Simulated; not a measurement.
The (221) face of germanium in a growth gas of 10 Torr H2 at 900 K. For the counts of H on the top face that lie lowest in this gas, and for the bare face, the lowest of the starts tried (cell area 99.5 Å²). G₀ is the top face's excess energy a cell: the slab's energy less bulk crystal and ½ H2 at 0 K for each atom, less the H-closed bottom (half the excess of the slab with H on both faces). Vibrations of the surface, zero-point energies and the entropy of mixing on the surface are left out, and the structures are those that fit small cells.

Method: PBE (plane waves to 420 eV, PAW).

```json
[
 {"structure (named by its start)": "no caps (held to its start's symmetry)", "H": "0", "G₀ (eV a cell)": "6.42"},
 {"structure (named by its start)": "H on 7 of 8 dangling bonds, none on a Ge atom 0.5 Å lower (ends with 0.9 μB) (held to its start's symmetry)", "H": "7", "G₀ (eV a cell)": "2.64"},
 {"structure (named by its start)": "H on every dangling bond", "H": "8", "G₀ (eV a cell)": "1.91"}
]
```

Gas data: H2 has Θ_rot = 85.35 K, σ = 2, Θ_vib = 5987 K.

Task: Find the chemical potential of H in this gas, then the surface energy of each structure. Which one does the gas favour?

Result: For an ideal gas μ = −kT ln(q_t q_r q_v) with q_t = (2πmkT/h²)^(3/2) kT/p, q_r = T/(σΘ_rot), q_v = 1/(1 − e^(−Θ_vib/T)); kT = 0.0776 eV. H2: q_t = 1.35e8, q_r = 5.27, q_v = 1.001, μ = -1.581 eV, so Δμ(H) = -0.791 eV. With γ = (G₀ − n_H Δμ(H))/A and 1 eV/Å² = 16.02 J/m²: 0 H: 1.03 J/m²; 7 H: 1.32 J/m²; 8 H: 1.33 J/m². Lowest: no caps, by 0.28 J/m².

Loss of hydrogen. The H-covered start (8 H) and the lowest bare one cross where Δμ(H) = (G₀(H) − G₀(bare))/n_H = -0.56 eV; at 10 Torr H2 the formula above reaches that value near 675 K. Above it the bare face is lower. The bare row is the best of small cells; a real clean face may reconstruct on a larger one and lie lower, which would bring the crossing down, and partly covered structures and the entropy of mixing smear the change over a range of temperature.
